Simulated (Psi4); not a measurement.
# C4H6S (2,3-dihydrothiophene) at DSD-PBEP86/def2-SVP (density fitting for correlation)

Aim: the energy change on altering one bond length of C4H6S (2,3-dihydrothiophene) at DSD-PBEP86/def2-SVP (density fitting for correlation), from 2 runs. 

Program for the calculation: Psi4 1.11.

1 further run of the same task is left out (set aside as unsound or not needed).

## Step 1: Starting point

The species is C4H6S (11 atoms), meant as a singlet with charge 0. As SMILES, `C1=CSCC1`. Geometry: relaxed at PBE0-D4/def2-TZVP. This is one conformer, not always the lowest.

Bond lengths: C1–C2 1.329 Å, C2–S3 1.749 Å, S3–C4 1.823 Å, C1–C5 1.500 Å, C4–C5 1.528 Å, C1–H6 1.083 Å, C2–H7 1.082 Å, C4–H8 1.089 Å, C4–H9 1.092 Å, C5–H10 1.099 Å, C5–H11 1.093 Å. Some angles: C1–C2–S3 115.0°, C2–C1–C5 114.2°, C2–S3–C4 90.3°, S3–C4–C5 106.7°, C1–C5–C4 106.3°, C1–C2–H7 126.2°, S3–C2–H7 118.7°, C2–C1–H6 123.2°, C5–C1–H6 122.4°, S3–C4–H8 109.2°.

## Step 2: The energy at DSD-PBEP86/def2-SVP (density fitting for correlation)

c4h6s_ase.py

```python
import numpy as np
from ase.calculators.psi4 import Psi4
from ase import Atoms

atoms = Atoms(['C', 'C', 'S', 'C', 'C', 'H', 'H', 'H', 'H', 'H', 'H'], positions=[
    [0.280500, 1.058200, -0.374100],
    [1.266700, 0.759000, 0.465700],
    [1.220700, -0.865500, 1.112000],
    [-0.478300, -1.076400, 0.485100],
    [-0.649000, -0.083500, -0.663200],
    [0.197200, 2.015800, -0.873100],
    [2.082600, 1.409500, 0.751800],
    [-0.623300, -2.113100, 0.183800],
    [-1.164400, -0.846900, 1.303500],
    [-0.374400, -0.543900, -1.622300],
    [-1.692700, 0.229900, -0.748800],
])
calc = Psi4(atoms=atoms, method='dsd-pbep86', basis='def2-SVP', memory='1600MB', num_threads=1, charge=0, multiplicity=1, label='c4h6s', reference='rks')
calc.psi4.set_options({'puream': True, 'e_convergence': 1e-09, 'd_convergence': 1e-08, 'scf_type': 'pk', 'dft_radial_points': 99, 'dft_spherical_points': 590, 'num_frozen_docc': 9})
atoms.calc = calc

print(f'energy: {atoms.get_potential_energy():.6f} eV')
```

Run with:

```sh
python c4h6s_ase.py
```

c4h6s.dat (excerpt; [...] marks lines left out):

```text
[...]
  Running in c1 symmetry.
[...]
  Nuclear repulsion =  218.161995706554393
[...]
  Multiplicity = 1
[...]
  Nalpha       = 23
  Nbeta        = 23
[...]
    Number of basis functions: 104
[...]
   @RKS iter   1:  -552.79523680957880   -7.06212e-02   4.49782e-03 ADIIS/DIIS
[...]
   @RKS iter  13:  -552.93045899892002   -3.41061e-12   2.46002e-09 DIIS
[...]
    Orbital Energies [Eh]
    ---------------------
    Doubly Occupied:
       1A    -90.832638     2A    -10.892460     3A    -10.888178
       4A    -10.874297     5A    -10.865261     6A     -8.597882
       7A     -6.379225     8A     -6.376958     9A     -6.373101
      10A     -1.047020    11A     -0.897733    12A     -0.887370
      13A     -0.727332    14A     -0.671654    15A     -0.617461
      16A     -0.588523    17A     -0.499311    18A     -0.485419
      19A     -0.473051    20A     -0.454767    21A     -0.411115
      22A     -0.390655    23A     -0.271068
[...]
  @RKS Final Energy:  -552.93045899892002
   => Energetics <=
    Nuclear Repulsion Energy =            218.1619957065543929
    One-Electron Energy =               -1191.1244263567496091
    Two-Electron Energy =                 434.1495603354807713
    DFT Exchange-Correlation Energy =     -14.1175886842055185
    Empirical Dispersion Energy =           0.0000000000000000
    VV10 Nonlocal Energy =                  0.0000000000000000
    Total Energy =                       -552.9304589989200167
[...]
 Multipole Moments:
 ------------------------------------------------------------------------------------
     Multipole            Electronic (a.u.)      Nuclear  (a.u.)        Total (a.u.)
 ------------------------------------------------------------------------------------
 L = 1.  Multiply by 2.5417464519 to convert [e a0] to [Debye]
 Dipole X            :          3.7450548           -4.2351028           -0.4900479
 Dipole Y            :         -1.1851577            1.4087494            0.2235917
 Dipole Z            :          2.7549528           -3.1138911           -0.3589382
 Magnitude           :                                                    0.6472842
[...]
```

On the terminal:

```text
energy: -15055.728340 eV
```

Run time: 24 s. Hardware: 1 thread of AMD EPYC 9R14 (Zen 4), shared host; peak memory 0.7 GiB.

## Step 3: The distorted shape

input.json

```json
{
  "schema_name": "qcschema_input",
  "schema_version": 1,
  "molecule": {
    "schema_name": "qcschema_molecule",
    "schema_version": 2,
    "symbols": ["C", "C", "S", "C", "C", "H", "H", "H", "H", "H", "H"],
    "geometry": [0.37437931, 2.26073983, -0.1631684, 2.23802722, 1.69533378, 1.4238236, 2.15109981, -1.37452631, 2.64515359, -1.05954487, -1.77306955, 1.46048428, -1.38212112, 0.10323952, -0.70948822, 0.21696513, 4.07034157, -1.10614174, 3.77985476, 2.92460062, 1.96447424, -1.33355516, -3.73214862, 0.8911098, -2.35608597, -1.33937741, 3.00703614, -0.70751346, -1.02782204, -3.06570269, -3.35442828, 0.69547969, -0.87124878],
    "molecular_charge": 0,
    "molecular_multiplicity": 1,
    "fix_symmetry": "c1"
  },
  "driver": "energy",
  "model": {
    "method": "dsd-pbep86",
    "basis": "def2-SVP"
  },
  "keywords": {
    "puream": true,
    "e_convergence": 1e-09,
    "d_convergence": 1e-08,
    "scf_type": "pk",
    "dft_radial_points": 99,
    "dft_spherical_points": 590,
    "num_frozen_docc": 9
  }
}
```

Run with:

```sh
psi4 --qcschema input.json -n 1 --memory 1600MB
```

stdout (excerpt; [...] marks lines left out):

```text
[...]
  Running in c1 symmetry.
[...]
  Nuclear repulsion =  216.855698839188193
[...]
  Multiplicity = 1
[...]
  Nalpha       = 23
  Nbeta        = 23
[...]
    Number of basis functions: 104
[...]
   @RKS iter   1:  -552.75191057925690   -1.84339e-01   4.50303e-03 ADIIS/DIIS
[...]
   @RKS iter  13:  -552.89280401450696    2.27374e-13   2.42549e-09 DIIS
[...]
    Orbital Energies [Eh]
    ---------------------
    Doubly Occupied:
       1A    -90.836600     2A    -10.905086     3A    -10.896778
       4A    -10.892352     5A    -10.868664     6A     -8.601758
       7A     -6.383076     8A     -6.380811     9A     -6.376991
      10A     -1.048360    11A     -0.899014    12A     -0.883547
      13A     -0.721263    14A     -0.671189    15A     -0.619945
      16A     -0.575102    17A     -0.503544    18A     -0.480742
      19A     -0.463007    20A     -0.441022    21A     -0.412109
      22A     -0.388821    23A     -0.272329
[...]
  @RKS Final Energy:  -552.89280401450696
   => Energetics <=
    Nuclear Repulsion Energy =            216.8556988391881930
    One-Electron Energy =               -1188.4164708181738206
    Two-Electron Energy =                 432.7578564034533883
    DFT Exchange-Correlation Energy =     -14.0898884389747501
    Empirical Dispersion Energy =           0.0000000000000000
    VV10 Nonlocal Energy =                  0.0000000000000000
    Total Energy =                       -552.8928040145069644
[...]
 Multipole Moments:
 ------------------------------------------------------------------------------------
     Multipole            Electronic (a.u.)      Nuclear  (a.u.)        Total (a.u.)
 ------------------------------------------------------------------------------------
 L = 1.  Multiply by 2.5417464519 to convert [e a0] to [Debye]
 Dipole X            :          3.6969787           -4.1633224           -0.4663437
 Dipole Y            :         -1.0203231            1.2884008            0.2680777
 Dipole Z            :          3.1816240           -3.3646000           -0.1829760
 Magnitude           :                                                    0.5681746
[...]
```

The result, in JSON:

```text
{
 "driver": "energy",
 "model": {
  "method": "dsd-pbep86",
  "basis": "def2-SVP"
 },
 "success": true,
 "return_result": -553.2531898329686,
 "properties": {
  "calcinfo_nbasis": 104,
  "calcinfo_nmo": 104,
  "calcinfo_nalpha": 23,
  "calcinfo_nbeta": 23,
  "calcinfo_natom": 11,
  "nuclear_repulsion_energy": 216.8556988391882,
  "return_energy": -553.2531898329686,
  "scf_one_electron_energy": -1188.4164708181738,
  "scf_two_electron_energy": 432.7578564034534,
  "scf_xc_energy": -14.08988843897475,
  "scf_dipole_moment": [-0.4663437369095984, 0.2680776853335094, -0.18297597944436994],
  "scf_total_energy": -552.892804014507,
  "scf_iterations": 13
 }
}
```

Run time: 24 s. Hardware: 1 thread of AMD EPYC 9R14 (Zen 4), shared host; peak memory 0.72 GiB.

## Step 4: Summary of results

At DSD-PBEP86/def2-SVP (density fitting for correlation), 9 core orbitals frozen:

```
                                                          quantity          value
                                         first shape: total energy  -553.28782 Eh
                    first shape: HOMO energy (SCF part's orbitals)       -7.38 eV
                    first shape: LUMO energy (SCF part's orbitals)        2.80 eV
                  first shape: HOMO–LUMO gap (SCF part's orbitals)       10.18 eV
                                     distorted shape: total energy  -553.25319 Eh
                distorted shape: HOMO energy (SCF part's orbitals)       -7.41 eV
                distorted shape: LUMO energy (SCF part's orbitals)        2.26 eV
              distorted shape: HOMO–LUMO gap (SCF part's orbitals)        9.67 eV
energy change with the C5–H10 bond stretched from 1.099 to 1.428 Å       0.942 eV
```

In words: With the C5–H10 bond stretched from 1.099 to 1.428 Å the energy rises by 0.94 eV (90.9 kJ/mol). The first shape isn't relaxed at this level, so the change isn't measured from a minimum.
